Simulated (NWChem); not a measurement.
# Spin states of trifluoromethane (CHF3)

```xyz
5

F      0.0778    -0.6307     1.0784
C     -0.3318     0.0262     0.0000
F      0.0778    -0.6307    -1.0784
F      0.2246     1.2314     0.0000
H     -1.4316     0.1128     0.0000
```
Charge 0, spin multiplicity 1.

All runs are NWChem calculations. All single points use one geometry, from PBE0/def2-SVP, a minimum by its harmonic frequencies.

Basis set: def2-SVP. The gap is E(triplet) − E(singlet) at the geometry of the singlet, so a negative value puts the higher spin lower. Open shells are unrestricted, coupled cluster uses restricted open-shell references, and the singlet is the closed-shell solution. The triplet is the single determinant that the SCF runs reached, with unpaired electrons in orbitals of symmetry a' and a' (Cs labels); it need not be the lowest triplet, which in molecules with degenerate π orbitals can need several determinants.

Relative cost: rough, from shared machines, SCF included, B3LYP = 1.

The correlated methods keep 4 core orbitals frozen. B3LYP has NWChem's definition, with VWN1-RPA local correlation. No SCF solution was tested for a lower state. Open-shell Hartree-Fock references start from PBE0 orbitals; any time given for them includes that run. Coupled-cluster values serve here as a point of comparison, not as the truth.

```
method      vertical singlet-triplet gap (kcal/mol)  relative cost            remark
----------  ---------------------------------------  -------------  ----------------
B3LYP                                         252.4              1                 -
HF                                       (withheld)        under 3                 -
B2PLYP                                   (withheld)        under 3                 -
MP2                                           265.0        under 3                 -
CCSD(T)                                       263.9             10  large amplitudes
CR-CCSD(T)                                    264.7             20  large amplitudes
```

**Question.** Some entries are withheld; supply them.

**Answer.** 
- HF, vertical singlet-triplet gap (kcal/mol): 266.1
- B2PLYP, vertical singlet-triplet gap (kcal/mol): 258.2
